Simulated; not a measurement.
in.yaml

```yaml
crystal:
  periodic: [false, false, false]
  atoms:
    - {symbol: Si, position_ang: [-0.086624, -0.032276, 0.579137]}
    - {symbol: O, position_ang: [0.088491, 0.099651, -1.058633]}
    - {symbol: H, position_ang: [0.642493, -1.228094, 1.108382]}
    - {symbol: H, position_ang: [0.485976, 1.218586, 1.144898]}
    - {symbol: H, position_ang: [-0.119403, -0.672933, -1.586426]}
basis:
  gaussian: {orbitals: def2-mTZVP}
total_charge: 1
magnetization: {spin_polarized: true, initial_magnetization: 2}
hamiltonian: {xc: {name: B3LYP}}
correlation: {method: bccd, electrons: outside_noble_gas, diis_vectors: 2}
accuracy: high
```

```sh
$ dft run in.yaml --threads 1 --pin off --events-out ev --progress --plain --max-ram 2393MiB
```

Output:

```
1044 factors; integrals over basis functions are off by at most 3.8e-9 eV
mean field evaluation 1: about -9944.4061 eV, gradient 7.4e1 eV
mean field evaluation 2: about -9944.5066 eV, gradient 7.3e1 eV
mean field evaluation 4: about -9958.3464 eV, gradient 2.6e1 eV
mean field evaluation 8: about -9962.6970 eV, gradient 3.0e-1 eV
mean field evaluation 16: about -9962.7206 eV, gradient 5.6e-3 eV
mean field evaluation 32: about -9962.4464 eV, gradient 1.0e0 eV
mean field -9962.72061181 eV, -366.1232295095 hartree, gradient 5.0e-8 eV, S^2 2.010228; 2 other end points of the search recorded, 0 dependent functions left out
6 core orbitals not correlated: weight in the atoms' cores, before any rotation towards them, 1.000 or more for the frozen orbitals, at most 0.000 for the correlated occupied ones
reference -9935.36340944 eV, -365.1178708656 hartree; 7, 5 occupied and 42, 44 virtual orbitals, 1044 factors
second order -7.83617427 eV of doubles, -0.35411126 eV of singles
cycle   1  -7.88058296 eV  change   -3.7e-1 eV  update   6.9e-2
cycle   2  -8.20119135 eV  change   -3.2e-1 eV  update   2.8e-2
cycle   3  -8.26969284 eV  change   -6.9e-2 eV  update   1.3e-2
cycle   4  -8.27702216 eV  change   -7.3e-3 eV  update   7.4e-3
...
cycle  44  -8.27342389 eV  change   -4.9e-9 eV  update   1.3e-8
cycle  45  -8.27342390 eV  change   -3.2e-9 eV  update   9.0e-9
cycle  46  -8.27342390 eV  change   -3.2e-9 eV  update   6.5e-9
cycle  47  -8.27342390 eV  change   3.2e-10 eV  update   4.7e-9
cycle  48  -8.27342390 eV  change   5.6e-10 eV  update   3.9e-9
cycle  49  -8.27342390 eV  change   8.4e-10 eV  update   2.3e-9
cycle  50  -8.27342390 eV  change   2.2e-10 eV  update   2.0e-9
cycle  51  -8.27342390 eV  change   4.6e-10 eV  update   1.6e-9
cycle  52  -8.27342390 eV  change   3.5e-10 eV  update   1.2e-9
cycle  53  -8.27342390 eV  change   2.4e-10 eV  update  8.1e-10
WARN: these amplitudes may be one of several solutions (largest doubles amplitude 0.05, level shift 3.51 eV)
Total energy: -9943.63683333 eV, -365.4219135859 hartree
```

Ran on 1 thread of Arm Neoverse V1, shared host: 19 s wall, 0.35 GiB peak host memory.
